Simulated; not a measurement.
in.yaml

```yaml
crystal:
  periodic: [false, false, false]
  atoms:
    - {symbol: Ge, position_ang: [0.000000, 0.000000, 4.045458]}
    - {symbol: N, position_ang: [0.000000, 0.000000, -0.952542]}
    - {symbol: H, position_ang: [0.000000, 0.830871, -1.546458]}
    - {symbol: H, position_ang: [0.000000, -0.830871, -1.546458]}
basis:
  gaussian: {orbitals: cc-pVDZ}
correlation: {active_space: {window: {electrons: 5, orbitals: 5}}}
scf: {lower_state_search: off}
magnetization: {spin_polarized: true, initial_magnetization: 3}
```

```sh
$ dft run in.yaml --threads 1 --pin off --events-out ev --progress --plain --max-ram 2393MiB
```

One thing in this input was set wrong on purpose, beside settings that are merely unusual. What is the gravest fault, and what does the program do?

Active space on unrestricted orbitals. How the run ends: refused.
```
Error: invalid value for `correlation.active_space`: it starts from restricted Hartree–Fock orbitals; set hamiltonian.xc: hf without magnetization.spin_polarized
```

Time and hardware: the run behind this (4 atoms in its input) lasted 0.03 s of wall time on one thread of Arm Neoverse V1. The host was shared with other jobs. The program was a development build.
